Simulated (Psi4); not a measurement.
# B3LYP/aug-cc-pVDZ (density fitting with cc-pvtz-jkfit, sweep point 4) run of S2F2 (Difluorodisulfane)

Aim: the vertical ionisation energy of S2F2 (Difluorodisulfane) at B3LYP/aug-cc-pVDZ (density fitting with cc-pvtz-jkfit, sweep point 4), from 2 runs. 

The calculation is run with Psi4 1.11.

2 further runs of the same task are left out: 2 set aside as unsound or not needed.

## Step 1: The molecule

The species is S2F2 (4 atoms), meant as a singlet with charge 0. SMILES: `FSSF`. Geometry: relaxed at PBE0-D4/def2-TZVP.

Bond lengths: F1–S2 1.631 Å, S2–S3 1.890 Å, S3–F4 1.631 Å. Angles: F1–S2–S3 108.6°, S2–S3–F4 108.6°.

## Step 2: The energy at B3LYP/aug-cc-pVDZ (density fitting with cc-pvtz-jkfit, sweep point 4)

File input.in:

```
memory 1600 mb

molecule m {
  0 1
  F     -1.783750    -0.199930    -0.621590
  S     -0.467670     0.764150    -0.632370
  S      1.044990    -0.276390    -0.184720
  F      1.206410    -0.287820     1.438680
  symmetry c1
}

set basis aug-cc-pVDZ
set puream true
set scf_type df
set dft_radial_points 99
set dft_spherical_points 590
set df_basis_scf cc-pvtz-jkfit

result = energy("b3lyp")
```

Launch:

```sh
$ psi4 input.in input.out -n 1
```

input.out, cut to the lines that bear on the results:

```text
[...]
  Running in c1 symmetry.
[...]
  Nuclear repulsion =  230.128319113788450
[...]
  Multiplicity = 1
[...]
  Nalpha       = 25
  Nbeta        = 25
[...]
    Number of basis functions: 100
[...]
   @DF-RKS iter   1:  -996.02216125805239    4.65251e-02   4.59815e-03 DIIS/ADIIS
[...]
   @DF-RKS iter   8:  -996.09366129844432   -1.02600e-08   3.46867e-07 DIIS
[...]
    Orbital Energies [Eh]
    ---------------------
    Doubly Occupied:
       1A    -89.007793     2A    -89.007791     3A    -24.739506
       4A    -24.739499     5A     -8.061423     6A     -8.061334
       7A     -6.028070     8A     -6.027835     9A     -6.021664
      10A     -6.021075    11A     -6.014511    12A     -6.014510
      13A     -1.238575    14A     -1.234246    15A     -0.871713
      16A     -0.686280    17A     -0.563042    18A     -0.506415
      19A     -0.500231    20A     -0.473057    21A     -0.473053
      22A     -0.448629    23A     -0.368827    24A     -0.312617
      25A     -0.305223
[...]
  @DF-RKS Final Energy:  -996.09366129844432
   => Energetics <=
    Nuclear Repulsion Energy =            230.1283191137884501
    One-Electron Energy =               -1835.4296131796554619
    Two-Electron Energy =                 667.5181524943936893
    DFT Exchange-Correlation Energy =     -58.3105197269709521
    Empirical Dispersion Energy =           0.0000000000000000
    VV10 Nonlocal Energy =                  0.0000000000000000
    Total Energy =                       -996.0936612984443173
[...]
 Multipole Moments:
 ------------------------------------------------------------------------------------
     Multipole            Electronic (a.u.)      Nuclear  (a.u.)        Total (a.u.)
 ------------------------------------------------------------------------------------
 L = 1.  Multiply by 2.5417464519 to convert [e a0] to [Debye]
 Dipole X            :         -0.3999444            0.6946095            0.2946651
 Dipole Y            :         -0.3379353            0.5868381            0.2489028
 Dipole Z            :          0.5661186           -0.9830746           -0.4169560
 Magnitude           :                                                    0.5680074
[...]
```

Wall time 9 s (1 thread of Intel Xeon at 2.70GHz, shared host); peak memory 0.84 GiB.

## Step 3: The doublet cation

File input.inp:

```
memory 1600 MB

molecule m {
  1 2
  F     -1.783750    -0.199930    -0.621590
  S     -0.467670     0.764150    -0.632370
  S      1.044990    -0.276390    -0.184720
  F      1.206410    -0.287820     1.438680
  symmetry c1
}

set globals {
  basis                aug-cc-pVDZ
  reference            uks
  puream               true
  scf_type             df
  dft_radial_points    99
  dft_spherical_points 590
  df_basis_scf         cc-pvtz-jkfit
  maxiter              100
}

result = energy('b3lyp')
```

Launch:

```sh
$ psi4 -n 1 input.inp input.out
```

input.out, cut to the lines that bear on the results:

```text
[...]
  Running in c1 symmetry.
[...]
  Nuclear repulsion =  230.128319113788450
[...]
  Multiplicity = 2
[...]
  Nalpha       = 25
  Nbeta        = 24
[...]
    Number of basis functions: 100
[...]
   @DF-UKS iter   1:  -995.62029196501953    4.48394e-01   4.31735e-03 DIIS/ADIIS
[...]
   @DF-UKS iter  10:  -995.69271045455810   -2.24185e-08   4.08022e-07 DIIS
[...]
   @S^2 Observed:                7.627744211E-01
[...]
    Orbital Energies [Eh]
    ---------------------
    Alpha Occupied:
       1A    -89.307628     2A    -89.307610     3A    -25.011647
       4A    -25.011637     5A     -8.358115     6A     -8.358024
       7A     -6.323313     8A     -6.322928     9A     -6.317558
      10A     -6.317383    11A     -6.315395    12A     -6.315130
      13A     -1.502115    14A     -1.497027    15A     -1.160280
      16A     -0.959613    17A     -0.829047    18A     -0.771865
      19A     -0.762121    20A     -0.736615    21A     -0.731533
      22A     -0.707272    23A     -0.633201    24A     -0.593628
      25A     -0.585849
    Alpha Virtual:
[...]
  @DF-UKS Final Energy:  -995.69271045455810
   => Energetics <=
    Nuclear Repulsion Energy =            230.1283191137884501
    One-Electron Energy =               -1821.6236486248781148
    Two-Electron Energy =                 653.8067697140312475
    DFT Exchange-Correlation Energy =     -58.0041506574996220
    Empirical Dispersion Energy =           0.0000000000000000
    VV10 Nonlocal Energy =                  0.0000000000000000
    Total Energy =                       -995.6927104545580960
[...]
 Multipole Moments:
 ------------------------------------------------------------------------------------
     Multipole            Electronic (a.u.)      Nuclear  (a.u.)        Total (a.u.)
 ------------------------------------------------------------------------------------
 L = 1.  Multiply by 2.5417464519 to convert [e a0] to [Debye]
 Dipole X            :         -0.2707992            0.6946095            0.4238103
 Dipole Y            :         -0.2289456            0.5868381            0.3578925
 Dipole Z            :          0.3833952           -0.9830746           -0.5996794
 Magnitude           :                                                    0.8168951
[...]
```

Wall time 15 s (1 thread of Intel Xeon at 2.70GHz, shared host); peak memory 0.84 GiB.

## Step 4: Results

At B3LYP/aug-cc-pVDZ (density fitting with cc-pvtz-jkfit, sweep point 4):

| quantity | value |
| --- | --- |
| singlet S2F2: total energy | -996.09366 Eh |
| singlet S2F2: dipole moment | 1.44 D |
| singlet S2F2: HOMO energy | -8.31 eV |
| singlet S2F2: LUMO energy | -1.99 eV |
| singlet S2F2: HOMO–LUMO gap | 6.31 eV |
| doublet cation: total energy | -995.69271 Eh |
| doublet cation: HOMO energy (highest over α and β) | -15.36 eV |
| doublet cation: LUMO energy (lowest over α and β) | -13.54 eV |
| doublet cation: ⟨S²⟩ | 0.763 |
| vertical ionisation energy (to the doublet cation) | 10.910 eV |

The vertical ionisation energy comes to 10.91 eV (252 kcal/mol). The negative HOMO energy of the first species, 8.31 eV, lies 2.60 eV below that difference.
